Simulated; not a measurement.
Input file:

```yaml
crystal:
  periodic: [false, false, false]
  atoms:
    - {symbol: S, position_ang: [0.000000, 0.000000, 0.000000]}
    - {symbol: Be, position_ang: [0.000000, 0.000000, 1.686000]}
basis:
  gaussian: {orbitals: 6-31G}
total_charge: 1
magnetization: {spin_polarized: false, initial_magnetization: 5}
correlation: {method: sc_nevpt2, electrons: outside_noble_gas, active_space: {window: {electrons: 3, orbitals: 2}}}
```

```sh
$ dft run in.yaml --threads 1 --pin off --events-out ev --progress --plain --max-ram 2393MiB
```

Problem. One thing in this input was set wrong on purpose, beside settings that are merely unusual. What is the gravest fault, and what does the program do?

Solution. Far too many unpaired electrons. How the run ends: stopped by an error.
```
265 factors; integrals over basis functions are off by at most 2.4e-4 eV
mean field evaluation 1: about -11193.6621 eV, gradient 1.2e1 eV
mean field evaluation 2: about -11193.6984 eV, gradient 1.2e1 eV
mean field evaluation 4: about -11194.9205 eV, gradient 4.5e-1 eV
mean field evaluation 8: about -11194.9240 eV, gradient 3.2e-4 eV
mean field evaluation 16: about -11194.9240 eV, gradient 1.9e-4 eV
mean field -11194.92404535 eV, -411.4058704747 hartree, gradient 3.1e-6 eV, S^2 8.750000; 2 other end points of the search recorded, 0 dependent functions left out
reference -11194.92404535 eV, -411.4058704747 hartree; 12, 7 occupied and 10, 15 virtual orbitals, 265 factors
Error: 3 electrons in 2 orbitals form no window around the highest filled level of the reference
```

Cost: the run behind this (2 atoms in its input) lasted 0.15 s of wall time on one thread of Arm Neoverse V2. The host was shared with other jobs. The program was a development build.
